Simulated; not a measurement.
`C[CH2][MgH]` + `CC(N)F` → `[F][MgH]` + `CCC(C)N`  (formal exchange of groups at a Mg–C bond)

Computed with an electronic-structure code on PBE0-D4/def2-TZVP structures; ΔE is electronic, products minus reactants. CCSD(T)/CBS adds triple-zeta CCSD(T) − MP2 to the extrapolated MP2 energy (def2 sets, frozen cores). Functionals use def2-TZVPP. B3LYP here is the variant with VWN-RPA as its local correlation; programs differ in this. HSE06 is defined as in plane-wave codes. For Mg outer-core shells are correlated without core-valence functions, which leaves a few kJ/mol of doubt a bond. Each species was taken in one conformer, which may not be the lowest.

`C[CH2][MgH]`:

Cartesian coordinates in Å:
```
C -0.711 0.182 0.925
C -0.171 -0.533 -0.316
Mg 1.488 0.347 -1.255
H 0.042 0.257 1.716
H -1.576 -0.329 1.365
H -1.033 1.205 0.703
H -0.973 -0.629 -1.061
H 0.093 -1.567 -0.058
H 2.840 1.067 -2.019
```

`CC(N)F`:

Z-matrix (Å, degrees):
```
C
C 1 1.506
H 1 1.093 2 110.0
H 1 1.090 2 110.1 3 -119.9
H 1 1.090 2 110.3 3 119.5
N 2 1.409 1 112.2 3 57.8
F 2 1.415 1 107.3 3 -65.5
H 2 1.094 1 111.6 3 -179.6
H 6 1.011 2 112.2 1 -179.3
H 6 1.012 2 111.8 1 -56.1
```

`[F][MgH]`:

Cartesian coordinates in Å:
```
F -0.012 -1.546 -0.782
Mg 0.000 0.020 0.010
H 0.011 1.526 0.771
```

`CCC(C)N`:

```xyz
16

C     1.303   -1.295    0.752
C     0.803    0.103    0.434
C    -0.658    0.156   -0.017
C    -1.106    1.589   -0.230
N    -0.957   -0.610   -1.221
H     1.278   -1.944   -0.128
H     2.335   -1.277    1.107
H     0.693   -1.764    1.530
H     1.426    0.553   -0.351
H     0.919    0.739    1.319
H    -1.270   -0.279    0.785
H    -0.525    2.056   -1.033
H    -0.963    2.188    0.672
H    -2.159    1.624   -0.513
H    -0.414   -0.255   -2.001
H    -0.704   -1.583   -1.104
```

```tsv
level	ΔE (kJ/mol)	difference from CCSD(T)/CBS
LDA (SPW92)	-199.0	24.3
r2SCAN-D4	-209.7	13.6
B3LYP-D4	-209.2	14.1
r2SCANh-D4	-211.1	12.2
r2SCAN0-D4	-213.2	10.1
BHLYP-D4	-214.2	9.1
CAM-B3LYP-D4	-211.4	11.9
PBE-QIDH	-216.2	7.1
r2SCAN0	-211.2	12.1
HSE06	-201.4	21.9
BHLYP	-208.9	14.4
CCSD/def2-SVP	-229.1	-5.8
CCSD(T)/def2-SVP	-228.7	-5.4
HF/def2-TZVPP	-207.7	15.6
MP2/def2-TZVPP	-227.8	-4.5
CCSD(T)/def2-TZVPP	-215.2	8.1
CCSD(T)/CBS	-223.3	0
```

Q: What do rigid-rotor, harmonic-oscillator terms from PBE0-D4/def2-TZVP frequencies (298.15 K, 1 bar) make of the CCSD(T)/CBS value? (An estimate is asked.)

A: the program gave: ΔZPE = +6.0 kJ/mol, ΔH = -217.5 kJ/mol, ΔS = -26 J/(mol·K), ΔG = -209.7 kJ/mol.

Largest T1 diagnostic among the species: 0.011.

From PBE to PBE0 (25 % exact exchange), in def2-TZVPP and without D4, ΔE moves by −6.9 kJ/mol. In def2-TZVPP, CCSD(T) changes the Hartree–Fock value by −7.6 kJ/mol (the triples alone add +0.9 kJ/mol) and MP2 changes it by −20.1 kJ/mol.

CCSD(T)/CBS has its own doubt, a few kJ/mol and more with outer-core shells, so smaller differences from it don't rank the levels.

Wall-clock times of runs on species here (3 to 16 atoms): BHLYP-D4/def2-TZVPP single point (4 runs), 0.4 to 5 s each; CAM-B3LYP-D4/def2-TZVPP single point (4 runs), 0.5 to 6 s each; B3LYP-D4/def2-TZVPP single point (4 runs), 0.55 to 6.5 s each; r2SCAN-D4/def2-TZVPP single point (4 runs), 0.85 to 6.5 s each; PBE0-D4/def2-TZVP relaxation (4 runs), 2.3 to 31 s each; PBE0-D4/def2-TZVP vibrational analysis (4 runs), 5.5 s to 4 min each. They ran on 2 to 4 threads of various AMD EPYC, Arm Neoverse and Intel Xeon processors (where recorded). Some hosts were shared, and the program was a development build.
